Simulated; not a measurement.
# How far each method lies from full CI for N$_{2}$⁺, doublet

Geometry: that of the N2, triplet, kept fixed.

```xyz
2

N     0.0000    0.0000    0.0000
N     0.0000    0.0000    1.2663
```

Basis 6-31G. Correlated methods freeze the noble-gas cores, which leaves 9 electrons in 16 orbitals. Prefix R: restricted or restricted open-shell reference; prefix U: unrestricted. Active spaces: valence = (9e, 8o) chosen from the atoms' valence shells.

Full CI is exact within this basis and frozen core; it isn't the basis-set limit. The frozen core follows each run's orbitals, which can shift R against U totals by a few meV.

Coupled cluster chose its determinant by a search with trial CCSD, here up to 1.09 eV above the lowest Hartree–Fock solution of its kind.

```
UHF ⟨S²⟩                          : 1.990
T1 diagnostic (RCCSD)             : 0.0278
largest doubles amplitude (RCCSD) : 0.172
```

```csv
level,E − E(determinant under the R cluster runs) (eV)
RCCSD*,-8.1546
RCCSD(T)*,-8.6191
```

Q: Estimate how far full CI in 6-31G lies from RCCSD(T). The table doesn't fix it; the size of (T) and the diagnostics are the guide.

A: Full CI in 6-31G lies 13.6 kJ/mol below RCCSD(T), which is 30 % of the (T) step (-44.8 kJ/mol). A doubles amplitude is large, and the rest is a large part of (T). The miss exceeds 1 kcal/mol.

The other levels:

```csv
level,E − E(full CI) (kJ/mol),share of correlation (%),wall time
RHF†,740.0,–,–
BCCD(T)*,13.1,98.45,0.81 s
RCCSDT,15.8,98.13,–
RCCSDT(Q),-3.0,100.35,3.3 s
RCCSDTQ,3.0,99.65,24 s
CASSCF (valence space),151.0,82.14,–
NEVPT2 (valence space),36.7,95.66,1.4 s
MRCISD (valence space),4.1,99.51,–
MRCISD+Q (valence space),0.9,99.89,2 s
MRCISD+Q(relaxed) (valence space),0.0,100.00,2.3 s
```

An asterisk marks runs whose energy the program itself flagged as in doubt. A dagger marks rows that describe another state than the reference (another or a broken symmetry, a higher spin or other natural occupations), so the difference holds a gap between states beside the method's error.

The correlation energy at full CI, counted from the determinant under the R cluster runs, is -8.760 eV. That run took 29 s on 1 thread of Arm Neoverse V2, shared host over 994,800 determinants.

Run but not shown, since their state, orbitals or frozen core can't be matched to the reference's or they repeat it: UHF, RMP2, UMP2, CISD, UCCSD, UCCSD(T), UCCSDT, CISDTQ, UCCSDT(Q), UCCSDTQ.

Times hold each run's SCF and search for its determinant on a shared host, so for small cases they say little of a method's own cost; they ran on 1 thread of Arm Neoverse V2.

Not variational, and here over 5 meV under the exact energy: RCCSDT(Q).

The full-CI state has the irrep Ag of D2h, in the program's axes (one component, if the state is degenerate).

Natural occupations of full CI about the gap: 1.979 1.908 1.849 1.849 1.042 0.153 0.153 0.033 0.008 0.006; effectively unpaired electrons, Σ n²(2−n)², 1.35.
